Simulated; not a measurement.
Compare A (`CNC(C)=S`) with its isomer B (`CN1CSC1`).

Computed with an electronic-structure code on PBE0-D4/def2-TZVP structures; ΔE is electronic, products minus reactants. CBS: MP2 limit from def2 TZ/QZ plus the TZ coupled-cluster correction, frozen cores. Functionals use def2-TZVPP. B3LYP here is the variant with VWN-RPA as its local correlation; programs differ in this.

A:

```xyz
12

C    -1.507   -0.141   -0.102
N    -0.354   -0.891    0.328
C     0.920   -0.478    0.305
C     1.152    0.891   -0.257
S     2.145   -1.430    0.862
H    -2.385   -0.781   -0.026
H    -1.678    0.743    0.521
H    -1.414    0.183   -1.141
H    -0.492   -1.811    0.717
H     2.208    1.134   -0.202
H     0.578    1.642    0.295
H     0.827    0.939   -1.301
```

B:

```xyz
12

C     0.671    0.544    1.098
N    -0.090   -0.384    0.306
C     0.528   -0.851   -0.925
S    -1.082   -0.865   -1.787
C    -1.333    0.110   -0.264
H     0.093    0.837    1.978
H     0.947    1.458    0.544
H     1.588    0.064    1.448
H     1.014   -1.826   -0.850
H     1.219   -0.124   -1.377
H    -1.326    1.190   -0.473
H    -2.230   -0.152    0.302
```

Q: Which isomer does CCSD(T)/CBS put lower? Give the gap. (Estimate.)

A: the program gave: A, by 118.1 kJ/mol.

Q: Give E(B) − E(A) in kJ/mol with PBE-D4, r2SCAN-D4, B2PLYP, B3LYP-D4, HF/def2-TZVPP, MP2/def2-TZVPP, CCSD/def2-TZVPP. (Best estimate.)

A: The calculation gave: PBE-D4 126.6, r2SCAN-D4 136.0, B2PLYP 131.8, B3LYP-D4 135.0, HF/def2-TZVPP 127.7, MP2/def2-TZVPP 117.8, CCSD/def2-TZVPP 113.2. None reverses the order clearly.

Largest T1 diagnostic: 0.015.

In def2-TZVPP, CCSD(T) changes the Hartree–Fock value by −11.6 kJ/mol (the triples alone add +2.9 kJ/mol) and MP2 changes it by −9.9 kJ/mol. From PBE to PBE0 (25 % exact exchange), in def2-TZVPP and without D4, E(B) − E(A) moves by −8.6 kJ/mol.

Wall-clock times of runs on species here (12 atoms): PBE-D4/def2-TZVPP single point (2 runs), 2.6 to 2.9 s each; PBE0-D4/def2-TZVPP single point (2 runs), 3.3 to 3.4 s each; B3LYP-D4/def2-TZVPP single point (2 runs), 5 to 5.5 s each; r2SCAN-D4/def2-TZVPP single point (2 runs), 6 s each; PBE0-D4/def2-TZVP relaxation (2 runs), 23 to 31 s each; CCSD(T)/def2-TZVPP single point (2 runs), 3.3 min each. They ran on 4 threads of Arm Neoverse V1. The hosts were shared, and the program was a development build.
